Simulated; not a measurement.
The input, for the program:

```yaml
crystal:
  periodic: [false, false, false]
  atoms:
    - {symbol: Ge, position_ang: [0.003718, 0.006871, 0.000025]}
    - {symbol: H, position_ang: [1.689623, 0.053358, -0.006475]}
    - {symbol: H, position_ang: [-0.879460, 1.443650, 0.011925]}
    - {symbol: H, position_ang: [-1.078129, -1.992150, -0.007253]}
basis:
  gaussian: {orbitals: 6-31G, point_charges: [{charge: 1.00, position_ang: [6.454, -0.491, -0.264]}]}
total_charge: -1
magnetization: {spin_polarized: false, initial_magnetization: 2}
correlation: {method: sc_nevpt2, electrons: valence, active_space: {window: {electrons: 4, orbitals: 7}, states: [{multiplicity: 3, weights: [0.5, 1]}], root: 0}}
output: {forces: true}
```

```sh
$ dft run in.yaml --threads 1 --pin off --events-out ev --progress --plain --max-ram 2393MiB
```

Log:

```
586 factors; integrals over basis functions are off by at most 7.5e-8 eV
mean field evaluation 1: about -56508.8494 eV, gradient 1.1e1 eV
mean field evaluation 2: about -56508.8764 eV, gradient 1.1e1 eV
mean field evaluation 4: about -56509.7592 eV, gradient 1.4e0 eV
mean field evaluation 8: about -56509.8722 eV, gradient 3.1e-1 eV
mean field -56509.87707345 eV, -2076.6996786787 hartree, gradient 3.4e-6 eV, S^2 2.000000; 0 other end points of the search recorded, 0 dependent functions left out
reference -56509.87707345 eV, -2076.6996786787 hartree; 19, 17 occupied and 16, 18 virtual orbitals, 586 factors
state -56510.32377591 eV, -2076.7160946915 hartree
state -56507.52521382 eV, -2076.6132494318 hartree
state -56510.32377591 eV, -2076.7160946915 hartree; corrected -56515.83495252 eV, -2076.9186266964 hartree
state -56507.52521382 eV, -2076.6132494318 hartree; corrected -56512.95613069 eV, -2076.8128319454 hartree
state -56510.43367733 eV, -2076.7201334941 hartree
state -56507.45627877 eV, -2076.6107161154 hartree
state -56510.43367733 eV, -2076.7201334941 hartree; corrected -56515.85465553 eV, -2076.9193507686 hartree
state -56507.45627877 eV, -2076.6107161154 hartree; corrected -56512.86234106 eV, -2076.8093852402 hartree
state -56510.32377591 eV, -2076.7160946915 hartree; corrected -56515.83495252 eV, -2076.9186266964 hartree
state -56507.52521382 eV, -2076.6132494318 hartree; corrected -56512.95613069 eV, -2076.8128319454 hartree
1 active orbitals were swapped for others, from the solution at -56508.44830704 eV, -2076.6471724816 hartree to that at -56508.45335471 eV, -2076.6473579801 hartree; typed "places" are swapped only where nearly empty or full, and so, without "given_window_search", are "orbital_numbers", "shells" and a window whose orbitals a file names under [Active]
the calculation of the forces begins
WARN: the results are in doubt because close orbitals or states may skew the forces
Total energy: -56515.83495252 eV, -2076.9186266964 hartree
Atom 0 at     0.003718     0.006871     0.000025 Å, force    -0.873682    -1.328173    -0.010787 eV/Å
Atom 1 at     1.689623     0.053358    -0.006475 Å, force     0.425331     0.916650    -0.001991 eV/Å
Atom 2 at    -0.879460     1.443650     0.011925 Å, force     0.802159     0.391947    -0.001473 eV/Å
Atom 3 at    -1.078129    -1.992150    -0.007253 Å, force     0.010251    -0.001005    -0.001721 eV/Å
Dipole moment:     0.033925     0.387035     0.006235 e Å
In doubt: close orbitals or states may skew the forces
```

Forces (eV/Å):
```
Ge  -0.874 -1.328 -0.011
H    0.425  0.917 -0.002
H    0.802  0.392 -0.001
H    0.010 -0.001 -0.002
```

Ran on 1 thread of Arm Neoverse V2, shared host: 6 s wall, 0.1 GiB peak host memory.
